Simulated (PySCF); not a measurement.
**One shape, several levels: C4H9NO (SMILES CC(C)C(N)=O)**

Wanted: a comparison of 5 runs (B3LYP/6-31G*, BLYP/6-31G*, PBE0/6-31G*, r2SCAN/6-31G*, CCSD(T)/6-31G*) of C4H9NO. 

The results are computed with PySCF 2.14.0.

1 further run of the same task is left out (set aside as unsound or not needed).

**1. Starting point**

The species is C4H9NO (15 atoms), meant as a singlet with charge 0. As SMILES, `CC(C)C(N)=O`. Geometry: relaxed at GFN2-xTB. This is one conformer, not always the lowest.

Bond lengths: C1–C2 1.529 Å, C2–C3 1.528 Å, C2–C4 1.525 Å, C4–N5 1.355 Å, C4–O6 1.209 Å, C1–H7 1.088 Å, C1–H8 1.088 Å, C1–H9 1.087 Å, C2–H10 1.095 Å, C3–H11 1.087 Å, C3–H12 1.088 Å, C3–H13 1.087 Å, N5–H14 1.007 Å, N5–H15 1.004 Å. Some angles: C1–C2–C3 110.8°, C1–C2–C4 108.5°, C3–C2–C4 108.6°, C2–C4–N5 114.9°, C2–C4–O6 123.2°, N5–C4–O6 121.9°, C1–C2–H10 109.5°, C3–C2–H10 109.5°, C4–C2–H10 109.9°, C2–C1–H7 110.7°.

**2. The energy at B3LYP/6-31G(d) (spherical functions) (run 1)**

run.py reads:

```python
from pyscf import gto, dft

mol = gto.M(
    atom='''
C     -1.674354    -2.569763    -0.022355
C      0.310010    -0.513571    -0.446145
C     -0.151235     0.860638    -2.944515
C      0.118750     1.398322     1.702246
N      2.238853     1.648144     3.116007
O     -1.769653     2.611507     2.133520
H     -1.302702    -3.590215     1.723563
H     -1.665567    -3.907689    -1.582532
H     -3.535130    -1.710070     0.109453
H      2.195068    -1.366366    -0.464003
H     -0.158983    -0.474718    -4.506392
H      1.312396     2.264478    -3.283796
H     -1.967507     1.817387    -2.875162
H      2.233978     2.880056     4.565163
H      3.816094     0.651861     2.774949
''',
    max_memory=1860,
    verbose=4,
    unit='bohr',
    basis='6-31g*',
)

mf = dft.RKS(mol, xc='b3lyp')
mf.conv_tol = 1e-10
mf.grids.level = 5
mf.kernel()
if not mf.converged:
    mf = mf.newton().run(mf.mo_coeff, mf.mo_occ)

e_tot = mf.e_tot
print(f'total energy: {e_tot:.8f} hartree')
```

The run is started by

```
$ OMP_NUM_THREADS=1 python run.py
```

What it wrote:

```text
PySCF version 2.14.0

[... 85 lines left out ...]
converged SCF energy = -287.834549350874
total energy: -287.83454935 hartree
```

Run time: 31 s. Hardware: 1 thread of Intel Xeon at 2.70GHz, shared host; peak memory 0.54 GiB.

**3. The energy at BLYP/6-31G(d) (spherical functions) (run 2)**

input.py reads:

```python
# isobutyramide
from pyscf import gto, dft

mol = gto.Mole()
mol.atom = '''
C       -0.886030      -1.359860      -0.011830
C        0.164050      -0.271770      -0.236090
C       -0.080030       0.455430      -1.558170
C        0.062840       0.739960       0.900790
N        1.184750       0.872160       1.648920
O       -0.936460       1.381950       1.129010
H       -0.689360      -1.899860       0.912070
H       -0.881380      -2.067860      -0.837440
H       -1.870710      -0.904930       0.057920
H        1.161580      -0.723050      -0.245540
H       -0.084130      -0.251210      -2.384680
H        0.694490       1.198310      -1.737710
H       -1.041160       0.961720      -1.521470
H        1.182170       1.524060       2.415780
H        2.019390       0.344950       1.468440
'''
mol.charge = 0
mol.basis = '6-31g*'
mol.max_memory = 1860
mol.verbose = 3
mol.build()

calc0 = dft.RKS(mol, xc='blyp')
calc0.conv_tol = 1e-10
calc0.grids.level = 5
calc0.kernel()
if not calc0.converged:
    calc0 = calc0.newton().run(calc0.mo_coeff, calc0.mo_occ)

etot = calc0.e_tot
print('E(%s) = %.9f' % ('BLYP', etot))
```

The run is started by

```
$ OMP_NUM_THREADS=1 python input.py
```

What it wrote:

```text
converged SCF energy = -287.700264114319
E(BLYP) = -287.700264114
```

Wall time 38 s (1 thread of Intel Xeon at 2.70GHz, shared host); peak memory 0.54 GiB.

Runs 3 to 4 aren't shown in full; the table further down has their settings and results.

**4. A single-point energy at CCSD(T)/6-31G(d) (spherical functions) (run 5)**

run.py reads:

```python
from pyscf import gto, scf, cc

molecule = gto.M(
    atom='''
C     -0.886030    -1.359860    -0.011830
C      0.164050    -0.271770    -0.236090
C     -0.080030     0.455430    -1.558170
C      0.062840     0.739960     0.900790
N      1.184750     0.872160     1.648920
O     -0.936460     1.381950     1.129010
H     -0.689360    -1.899860     0.912070
H     -0.881380    -2.067860    -0.837440
H     -1.870710    -0.904930     0.057920
H      1.161580    -0.723050    -0.245540
H     -0.084130    -0.251210    -2.384680
H      0.694490     1.198310    -1.737710
H     -1.041160     0.961720    -1.521470
H      1.182170     1.524060     2.415780
H      2.019390     0.344950     1.468440
''',
    verbose=4,
    basis='6-31g*',
    max_memory=1860,
)

calc0 = scf.RHF(molecule)
calc0.conv_tol = 1e-10
calc0.kernel()
if not calc0.converged:
    calc0 = calc0.newton().run(calc0.mo_coeff, calc0.mo_occ)

mycc = cc.CCSD(calc0, frozen=6)
mycc.kernel()
e_t = mycc.ccsd_t()
energy = mycc.e_tot + e_t
print('Final energy', energy)
```

The run is started by

```
$ OMP_NUM_THREADS=1 python run.py
```

What it wrote:

```text
PySCF version 2.14.0

[... 73 lines left out ...]
converged SCF energy = -286.043755973703
[... 12 lines left out ...]
Init t2, MP2 energy = -286.892003882363  E_corr(MP2) -0.84824790865975
[... 13 lines left out ...]
CCSD converged
[... 2 lines left out ...]
Final energy -286.9705269343334
```

Wall time 88 s (1 thread of Intel Xeon at 2.70GHz, shared host); peak memory 0.83 GiB.

**5. All runs side by side**

```
run                                 level  integration grid  frozen core orbitals  energy (Eh)  dipole moment (D) of the reference  HOMO energy (eV)  LUMO energy (eV)  wall time
  1    B3LYP/6-31G* (spherical functions)                 5                     –  -287.834549                                3.50             -6.57              1.13       31 s
  2     BLYP/6-31G* (spherical functions)                 5                     –  -287.700264                                3.37             -5.03              0.44       38 s
  3     PBE0/6-31G* (spherical functions)                 5                     –  -287.500871                                3.53             -6.88              1.35       31 s
  4   r2SCAN/6-31G* (spherical functions)                 5                     –  -287.663490                                3.51             -5.58              0.44       63 s
  5  CCSD(T)/6-31G* (spherical functions)                 –                     6  -286.970527                                3.88            -11.02              5.71       88 s
```

**6. Summary of results**

```
                                          quantity          value
                               run 5: total energy  -286.97053 Eh
       run 5: dipole moment (Hartree–Fock density)         3.88 D
        run 5: HOMO energy (Hartree–Fock orbitals)      -11.02 eV
        run 5: LUMO energy (Hartree–Fock orbitals)        5.71 eV
      run 5: HOMO–LUMO gap (Hartree–Fock orbitals)       16.74 eV
run 5: correlation energy (6 core orbitals frozen)     -926.8 mEh
                             run 5: (T) correction     -26.73 mEh
                              run 5: T1 diagnostic          0.013
```

What this shows: Over runs 1, 2, 3, 4 the dipole moment (its size) runs from 3.37 D (BLYP/6-31G*) to 3.53 D (PBE0/6-31G*). Over runs 1, 2, 3, 4 the HOMO–LUMO gap runs from 5.46 eV (BLYP/6-31G*) to 8.23 eV (PBE0/6-31G*). Totals of different functionals can't be ranked against each other. All runs together took 4.2 min, the longest 88 s.
